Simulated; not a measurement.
Input (B3LYP-D3(BJ)/def2-TZVP):

Input:
```yaml
crystal:
  periodic: [false, false, false]
  atoms:
    - {symbol: Si, position_ang: [-0.04116040, 0.00557533, -0.09268216]}
    - {symbol: H, position_ang: [0.36192716, 1.44513905, 0.31573958]}
    - {symbol: H, position_ang: [-1.19203177, 0.18280433, 0.92992068]}
    - {symbol: H, position_ang: [1.48015456, -0.22183166, -0.28114553]}
    - {symbol: H, position_ang: [-0.07380436, -1.48416638, 0.33303557]}
basis:
  gaussian:
    orbitals: def2-TZVP
hamiltonian:
  xc: b3lyp
  dispersion: d3bj
magnetization: {spin_polarized: true, initial_magnetization: 2}
phonons: {temperatures: {t_min: 298.15, t_max: 298.15, t_step: 100}}
```

Output:

```
WARN dft: RAYON_NUM_THREADS=1 ignored (pool sized by the plan → 1); use --threads N
Functional definition: B3LYP
integrals: 0.01 GiB planned
437 factors; their error is unknown
mean field: 0.15 GiB planned
mean field evaluation 1: about -7938.5271 eV, gradient 7.4e0 eV
mean field evaluation 2: about -7938.8960 eV, gradient 4.1e0 eV
mean field evaluation 4: about -7939.0084 eV, gradient 2.0e-1 eV
mean field evaluation 8: about -7939.0337 eV, gradient 1.6e-2 eV
mean field -7939.03369848 eV, -291.7541071488 hartree, gradient 2.9e-5 eV, S^2 2.007637; 0 other end points of the search recorded, 0 dependent functions left out
the calculation of the forces begins
reference -7939.03390257 eV, -291.7541146492 hartree; 10, 8 occupied and 51, 53 virtual orbitals, 437 factors
these checks for a lower state are left out or cut short: stability, starts, cluster_reference, orbital_swaps, neighbouring_geometries, increment
integrals: 0.01 GiB planned
437 factors; their error is unknown
mean field: 0.15 GiB planned
mean field evaluation 16: about -7939.0336 eV, gradient 6.3e-2 eV
mean field -7939.03366943 eV, -291.7541060814 hartree, gradient 1.6e-6 eV, S^2 2.007620; 0 other end points of the search recorded, 0 dependent functions left out
the calculation of the forces begins
reference -7939.03387356 eV, -291.7541135829 hartree; 10, 8 occupied and 51, 53 virtual orbitals, 437 factors
these checks for a lower state are left out or cut short: stability, starts, cluster_reference, orbital_swaps, neighbouring_geometries, increment
integrals: 0.01 GiB planned
437 factors; their error is unknown
mean field: 0.15 GiB planned
mean field -7939.03365195 eV, -291.7541054390 hartree, gradient 1.5e-6 eV, S^2 2.007656; 0 other end points of the search recorded, 0 dependent functions left out
the calculation of the forces begins
reference -7939.03385602 eV, -291.7541129383 hartree; 10, 8 occupied and 51, 53 virtual orbitals, 437 factors
these checks for a lower state are left out or cut short: stability, starts, cluster_reference, orbital_swaps, neighbouring_geometries, increment
integrals: 0.01 GiB planned
437 factors; their error is unknown
mean field: 0.15 GiB planned
mean field evaluation 32: about -7939.0337 eV, gradient 2.0e-6 eV
mean field -7939.03368831 eV, -291.7541067750 hartree, gradient 2.0e-6 eV, S^2 2.007646; 0 other end points of the search recorded, 0 dependent functions left out
the calculation of the forces begins
reference -7939.03389239 eV, -291.7541142749 hartree; 10, 8 occupied and 51, 53 virtual orbitals, 437 factors
these checks for a lower state are left out or cut short: stability, starts, cluster_reference, orbital_swaps, neighbouring_geometries, increment
integrals: 0.01 GiB planned
437 factors; their error is unknown
mean field: 0.15 GiB planned
mean field -7939.03369657 eV, -291.7541070786 hartree, gradient 1.6e-6 eV, S^2 2.007629; 0 other end points of the search recorded, 0 dependent functions left out
the calculation of the forces begins
reference -7939.03390068 eV, -291.7541145795 hartree; 10, 8 occupied and 51, 53 virtual orbitals, 437 factors
these checks for a lower state are left out or cut short: stability, starts, cluster_reference, orbital_swaps, neighbouring_geometries, increment
integrals: 0.01 GiB planned
437 factors; their error is unknown
mean field: 0.15 GiB planned
mean field -7939.03367706 eV, -291.7541063617 hartree, gradient 3.0e-6 eV, S^2 2.007647; 0 other end points of the search recorded, 0 dependent functions left out
the calculation of the forces begins
reference -7939.03388116 eV, -291.7541138622 hartree; 10, 8 occupied and 51, 53 virtual orbitals, 437 factors
these checks for a lower state are left out or cut short: stability, starts, cluster_reference, orbital_swaps, neighbouring_geometries, increment
integrals: 0.01 GiB planned
437 factors; their error is unknown
mean field: 0.15 GiB planned
mean field -7939.03368468 eV, -291.7541066416 hartree, gradient 1.7e-6 eV, S^2 2.007628; 0 other end points of the search recorded, 0 dependent functions left out
the calculation of the forces begins
reference -7939.03388877 eV, -291.7541141419 hartree; 10, 8 occupied and 51, 53 virtual orbitals, 437 factors
these checks for a lower state are left out or cut short: stability, starts, cluster_reference, orbital_swaps, neighbouring_geometries, increment
integrals: 0.01 GiB planned
437 factors; their error is unknown
mean field: 0.15 GiB planned
mean field -7939.03368091 eV, -291.7541065032 hartree, gradient 2.7e-6 eV, S^2 2.007628; 0 other end points of the search recorded, 0 dependent functions left out
the calculation of the forces begins
reference -7939.03388500 eV, -291.7541140032 hartree; 10, 8 occupied and 51, 53 virtual orbitals, 437 factors
these checks for a lower state are left out or cut short: stability, starts, cluster_reference, orbital_swaps, neighbouring_geometries, increment
integrals: 0.01 GiB planned
437 factors; their error is unknown
mean field: 0.15 GiB planned
mean field evaluation 64: about -7939.0337 eV, gradient 2.1e-6 eV
mean field -7939.03367382 eV, -291.7541062427 hartree, gradient 2.1e-6 eV, S^2 2.007647; 0 other end points of the search recorded, 0 dependent functions left out
the calculation of the forces begins
reference -7939.03387793 eV, -291.7541137434 hartree; 10, 8 occupied and 51, 53 virtual orbitals, 437 factors
these checks for a lower state are left out or cut short: stability, starts, cluster_reference, orbital_swaps, neighbouring_geometries, increment
integrals: 0.01 GiB planned
437 factors; their error is unknown
mean field: 0.15 GiB planned
mean field -7939.03368431 eV, -291.7541066281 hartree, gradient 2.6e-6 eV, S^2 2.007647; 0 other end points of the search recorded, 0 dependent functions left out
the calculation of the forces begins
reference -7939.03388840 eV, -291.7541141282 hartree; 10, 8 occupied and 51, 53 virtual orbitals, 437 factors
these checks for a lower state are left out or cut short: stability, starts, cluster_reference, orbital_swaps, neighbouring_geometries, increment
integrals: 0.01 GiB planned
437 factors; their error is unknown
mean field: 0.15 GiB planned
mean field -7939.03369250 eV, -291.7541069291 hartree, gradient 2.5e-6 eV, S^2 2.007628; 0 other end points of the search recorded, 0 dependent functions left out
the calculation of the forces begins
reference -7939.03389660 eV, -291.7541144297 hartree; 10, 8 occupied and 51, 53 virtual orbitals, 437 factors
Total energy: -7939.12032114 eV, -291.7572904730 hartree
Atom 0 at    -0.041160     0.005575    -0.092682 Å, force    -0.000486     0.000066    -0.001095 eV/Å
Atom 1 at     0.361927     1.445139     0.315740 Å, force     0.000178     0.000362     0.000272 eV/Å
Atom 2 at    -1.192032     0.182804     0.929921 Å, force    -0.000224     0.000036     0.000430 eV/Å
Atom 3 at     1.480155    -0.221832    -0.281146 Å, force     0.000467    -0.000069     0.000117 eV/Å
Atom 4 at    -0.073804    -1.484166     0.333036 Å, force     0.000065    -0.000395     0.000276 eV/Å
Dipole moment:     0.003988    -0.000540     0.008979 e Å
Vibrations: 139.86 139.92 504.23 727.66 1063.84 1597.19 1802.77 1802.79 1896.57 cm⁻¹, zero-point energy 0.599764 eV
```
